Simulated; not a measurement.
fcc Cu, treated with HSE06 (PAW).

Slab and bulk are held at r²SCAN geometries, not relaxed under HSE06, which leaves forces of up to 0.37 eV/Å on the slab's atoms. The unreconstructed slab of the (110) face has 8 atoms, two equal faces of 9.047 Å² each and an energy of -52991.5921 eV. A bulk cell of 2 atoms with the same orientation and in-plane k mesh has -13248.3282 eV. Energies are extrapolated to zero smearing.

Run with plane-wave cutoff 500 eV, 8×10×1 k mesh (along the axes of the cell as run), Fermi–Dirac smearing 0.1 eV, scalar-relativistic PAW data made under PBE.

Worked out: γ = (E_slab − N E_bulk per atom)/2A = [-52991.5921 − 8 × (-13248.3282/2)]/(2 × 9.047) = 0.0951 eV/Å². With 16.022 J/m² per eV/Å² this is 1.52 J/m², or 0.86 eV per surface cell and face.

Note: exact exchange on metals is sensitive to the k mesh and can open a false gap; the run warned that the count of filled bands differs between k points; the run warned that its SCF threshold was loose for the stress; the run warned that its exchange threshold was loose for the stress.
